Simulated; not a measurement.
We consider rock-salt MnSe, described by LDA (plane waves, PAW).

Settings: plane-wave cutoff 500 eV, 12×12×12 k mesh, Fermi–Dirac smearing 0.05 eV, ferromagnetic start, spin-polarised with parallel moments, scalar-relativistic PAW data made under PBE.

Cell (relaxed at this level):

```yaml
crystal:
  lattice:
    - [5.11541, 2.55750, 2.55750]
    - [2.55750, 5.11541, 2.55750]
    - [2.55750, 2.55750, 5.11541]
  atoms:
    - { symbol: Mn, position: [0.00000, 0.00000, 0.00000] }
    - { symbol: Mn, position: [0.50000, 0.50000, 0.50000] }
    - { symbol: Se, position: [0.25000, 0.25000, 0.25000] }
    - { symbol: Se, position: [0.75000, 0.75000, 0.75000] }
```

Problem. Give the computed magnetic moment (largest site, within a sphere).

Solution. 
magnetic moment (largest site, within a sphere): 3.62 μB

The run finds no gap. This is a ferromagnetic metal with a reduced moment (8.00 μB per cell of two Mn), not the ground state of real rock-salt MnSe, which is an antiferromagnetic insulator with high-spin Mn²⁺.

Note: the magnetic order was assumed, not searched for or taken from measurement; the relaxation could not lower the start's symmetry, so the cell can be a saddle point above a distorted one; the volume lies 17 % below that of the published cell.

Moments are spin moments.

Static lattice: no zero-point or thermal effects.

It cost very roughly 6 core-minutes of CPU time.
